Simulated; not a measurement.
Two structures of CH₅NO₂S, closed shell, reached by relaxing down either side of one saddle point (PBE0-D4/def2-TZVP). Energies are electronic, without zero-point energy. Program: an electronic-structure code. Basis: def2-TZVPP and def2-QZVPP. Cores are frozen in the correlated methods. Extrapolation: Hartree–Fock as exp(−7.88 √X), correlation as X^−2.97. First:

```
10
angstrom
H -0.2013 -1.1693 -0.2350
O 0.6846 -0.7086 -0.1768
C 0.5169 0.5458 0.1747
N 1.6753 1.2030 0.2670
S -0.9516 1.2826 0.4813
H -1.9634 -0.7010 0.0951
O -1.7680 -1.6191 -0.1950
H 2.5418 0.7240 0.0916
H 1.6697 2.1669 0.5420
H -2.2040 -1.7241 -1.0448
```

Second:

```xyz
10
angstrom
H -0.8188 -1.6660 -0.3083
O 0.7471 -0.7077 -0.2370
C 0.6303 0.4441 0.1348
N 1.6834 1.2724 0.2776
S -0.9234 1.2149 0.5395
H -1.6352 0.0884 0.2708
O -1.7849 -1.7863 -0.2458
H 2.6015 0.9072 0.0933
H 1.5791 2.2117 0.6137
H -2.0791 -1.9784 -1.1387
```

Question: Which bonds change from the first to the second?

Answer: CH₃NOS ([NH2][C]([OH])[S]) + H₂O → CH₃NOS ([NH2][C]([O])[SH]) + H₂O; bonds formed: H1–O7, S5–H6; bonds broken: H1–O2, H6–O7.

Question: Give the saddle point's structure and its height above each. (To be estimated.)

Answer: By the calculation: 0.604 eV above the first and 0.499 eV above the second (CCSD(T) at an estimated basis limit (MP2 extrapolated from triple and quadruple zeta, plus CCSD(T) − MP2 in triple zeta)).
```xyz
10
angstrom
H -0.5353 -1.3836 -0.2440
O 0.6795 -0.7901 -0.2055
C 0.5212 0.4076 0.1360
N 1.6059 1.1864 0.2508
S -1.0202 1.1307 0.4724
H -1.6725 -0.3451 0.1509
O -1.6180 -1.5137 -0.1516
H 2.5121 0.7850 0.0832
H 1.5193 2.1424 0.5407
H -1.9921 -1.6195 -1.0328
```

T1 diagnostic: at most 0.015.

Labels in which every atom is bracketed show which atoms are joined, not bond orders.

For scale, one of the runs: CCSD(T)/def2-TZVPP, 236 basis functions, launched by `dft run in.yaml --threads 4 --pin off --events-out ev --progress --plain --max-ram 9574MiB`. The run took 100 s on 4 CPU threads of an AMD EPYC 7R43 (shared host), with 4.6 GiB of host memory at its peak.
